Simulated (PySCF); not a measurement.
Compound: benzyl fluoride, C7H7F.
Bonds: F1–C2, C2–C3, C3–C4 (aromatic), C4–C5 (aromatic), C5–C6 (aromatic), C6–C7 (aromatic), C7–C8 (aromatic), C3–C8 (aromatic). Hydrogens: H9, H10 on C2; H11 on C4; H12 on C5; H13 on C6; H14 on C7; H15 on C8.

Torsions of this conformer, `[F:1][CH2:2][c:3]1[cH:4][cH:5][cH:6][cH:7][cH:8]1`: F1–C2–C3–C4 -169°.

The closed-shell ground state was solved at several levels (PySCF, density fitting, gas phase, non-relativistic). One conformer (not necessarily the lowest) at the PBE0-D3(BJ)/def2-TZVP geometry, without solvent, vibrations or thermal averaging.

| level | basis functions | HOMO (eV) | LUMO (eV) | gap (eV) | dipole (D) |
| --- | --- | --- | --- | --- | --- |
| wB97X-D/pcSseg-2 | 386 | -8.98 | 1.30 | 10.28 | 1.66 |
| B97-2/pcSseg-2 | 386 | -6.99 | -0.47 | 6.52 | 1.62 |
| PBE0/pcSseg-2 | 386 | -7.24 | -0.44 | 6.80 | 1.63 |

Question: Estimate the row for KT3/pcSseg-2, a basis of 386 functions; the other rows only guide the guess.

Answer: HOMO -6.23 eV, LUMO -1.28 eV, gap 4.95 eV, dipole 1.53 D.

Question: Over all these levels, which gives the widest orbital gap and which the narrowest?

Answer: wB97X-D/pcSseg-2 (range-separated hybrid) has the widest, 10.28 eV, and KT3/pcSseg-2 (GGA) the narrowest, 4.95 eV. From the narrowest to the widest the HOMO moves by -2.75 eV and the LUMO by +2.58 eV.

Question: In the pcSseg-2 basis, how does the gap go with the fixed share of exact exchange?

Answer: KT3 (0 %) 4.95 eV; B97-2 (21 %) 6.52 eV; PBE0 (25 %) 6.80 eV. Each rise in the share widens the gap here.

Question: How far do the dipole and the HOMO energy spread over the levels?

Answer: The dipole runs from 1.53 to 1.66 D (mean 1.61 D) and the HOMO from -8.98 to -6.23 eV.

Wall time of the runs with 15 atoms in the input: PBE0/pcSseg-2 NMR shielding, 1.9 min; B97-2/pcSseg-2 NMR shielding, 2 min; wB97X-D/pcSseg-2 NMR shielding, 2.5 min; KT3/pcSseg-2 NMR shielding, 2.5 min. They ran on 2 threads of Intel Xeon at 2.5 GHz. Each time covers all that its run computed. The hosts were shared with other jobs.
